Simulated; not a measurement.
# CNO (charge -1): harmonic frequencies at the relaxed geometry in Python

At which frequencies does CNO (charge -1) vibrate? Aim: harmonic frequencies at the relaxed geometry, for CNO (charge -1), run from a script. SMILES: [O-]C#N.

Computed with the Python package of the program. Level of theory: PBE0/def2-SVP.

### Step 1. Starting point

Bond lengths: O1–C2 1.405 Å, C2–N3 1.160 Å. Angles: O1–C2–N3 180.0°.

Input file cno.xyz:

```xyz
3

O     1.16870    0.62070    0.00000
C    -0.07210   -0.03830    0.00000
N    -1.09660   -0.58240    0.00000
```

### Step 2. The code

File cno.py:

```python
"""Harmonic frequencies of CNO(-) at its relaxed geometry."""

import itertools

import dft
from ase.data import atomic_numbers, covalent_radii
import numpy as np

system = dft.Crystal.molecule_from_extxyz("cno.xyz")

model = (
    system.calculation()
    .basis(gaussian="def2-SVP")  # the orbital basis, by name
    .functional("PBE0")
    .charge(-1)  # electrons removed from the neutral system
)
symbols = [site.symbol for site in system.cartesian_sites]
start = np.array([site.position_ang for site in system.cartesian_sites], dtype=float)
def progress(event):
    if event["event"] == "relax_step":
        row = event["data"]
        print(f"step {row['step']:3d}  E = {row['lagrangian_ev']:.6f} eV  largest force component {row['allowed_force_max_ev_ang']:.4f} eV/A")


summary = model.relax(force_tolerance=0.003).session().plan().execute(on_event=progress).report
end = np.array(summary["positions_ang"])

# pairs closer than 1.2 times the sum of covalent radii, before or after
radius = [covalent_radii[atomic_numbers[s]] for s in symbols]
span = lambda where, i, j: np.linalg.norm(where[i] - where[j])
bonded = [(i, j) for i, j in itertools.combinations(range(len(symbols)), 2) if min(span(start, i, j), span(end, i, j)) < 1.2 * (radius[i] + radius[j])]
print("pair        before    after (A)")
for i, j in bonded:
    print(f"{symbols[i]}{i}-{symbols[j]}{j}".ljust(10), f"{span(start, i, j):8.4f} {span(end, i, j):8.4f}")

# same settings at the minimum
minimum = dft.Crystal.molecule()
for symbol, place in zip(symbols, end):
    minimum = minimum.atom(symbol, place.tolist())
vibrating = (
    minimum.calculation()
    .basis(gaussian="def2-SVP")  # atom-centred Gaussian functions
    .functional("PBE0")
    .charge(-1)
    .phonons(temperatures=(100, 500, 100))
)
vib = vibrating.run().report["vibrations"]
sums = vib["harmonic_sums"]
modes = [m["omega_inv_cm"] for m in sums["modes_at_gamma"] if m["rigid_motion"] == "no"]
print("frequencies (1/cm):", " ".join(f"{w:.0f}" for w in modes))
print("imaginary modes:", sum(w < 0 for w in modes), " zero-point energy:", round(sums["zero_point_energy_ev"], 4), "eV")
print("T (K)   F_vib (eV)   S_vib (meV/K)   C_vib (meV/K)")
for row in zip(sums["temperatures_k"], sums["vibrational_free_energy_ev"], vib["entropy_ev_per_k"], vib["heat_capacity_ev_per_k"]):
    print(f"{row[0]:6.1f} {row[1]:11.4f} {1000 * row[2]:13.4f} {1000 * row[3]:15.4f}")
```

### Step 3. Running it

The run is started by

```console
> python cno.py
```

What it wrote:

```text
step   1  E = -4565.072550 eV  largest force component 8.8324 eV/A
step   2  E = -4565.824851 eV  largest force component 3.8107 eV/A
step   3  E = -4565.868738 eV  largest force component 3.4380 eV/A
step   4  E = -4565.949136 eV  largest force component 0.1239 eV/A
step   5  E = -4565.949268 eV  largest force component 0.0096 eV/A
step   6  E = -4565.949268 eV  largest force component 0.0000 eV/A
pair        before    after (A)
O0-C1        1.4049   1.2233
C1-N2        1.1600   1.1920
frequencies (1/cm): 620 620 1302 2317
imaginary modes: 0  zero-point energy: 0.3011 eV
T (K)   F_vib (eV)   S_vib (meV/K)   C_vib (meV/K)
 100.0      0.3011        0.0002          0.0018
 200.0      0.3007        0.0111          0.0413
 300.0      0.2984        0.0380          0.0933
 400.0      0.2930        0.0708          0.1350
 500.0      0.2842        0.1046          0.1680
```

It took 15 s on 1 thread of Arm Neoverse V1, shared host; peak memory 0.17 GiB.

### Step 4. Run by run

The 2 runs, in the order started:

```tsv
run	kind of run	energy from run 1 (eV)	SCF cycles in all	CPU time (s)
1	relaxation	0.0000	60	5.1
2	phonons	0.0000	142	9
```

### Step 5. Path of the relaxation of run 1

Step by step:

```
step  E - E(step 1) (eV)  largest force component (eV/Å)
   1              0.0000                          8.8324
   2             -0.7523                          3.8107
   3             -0.7962                          3.4380
   4             -0.8766                          0.1239
   5             -0.8767                          0.0096
   6             -0.8767                          0.0000
```

Step 1 is the start.

Before: Bond lengths: O1–C2 1.405 Å, C2–N3 1.160 Å. Angles: O1–C2–N3 180.0°.

After: Bond lengths: O1–C2 1.223 Å, C2–N3 1.192 Å. Angles: O1–C2–N3 180.0°.

### Step 6. Harmonic frequencies

Frequencies (cm⁻¹; negative: imaginary): 620, 620, 1302, 2317.

### Step 7. Summary of results

| quantity | value |
| --- | --- |
| runs compared | 2 |
| moves of the relaxation of run 1 | 5 |
| energy gained in run 1 | 0.877 eV |
| last largest force component of run 1 | 0.0000 eV/Å |
| highest frequency | 2317 cm⁻¹ |
| imaginary modes | 0 |
| zero-point energy | 0.301 eV |

**Reading.** Run 1: The relaxation took 5 moves; the largest shift is 0.110 Å, of atom 1 (O). All frequencies are real, so the geometry is a minimum. The values are harmonic; measured fundamentals also hold anharmonic shifts, mostly downward for stretches. The frequencies are harmonic and unscaled, in a modest basis. Anions want diffuse functions, which this basis lacks.
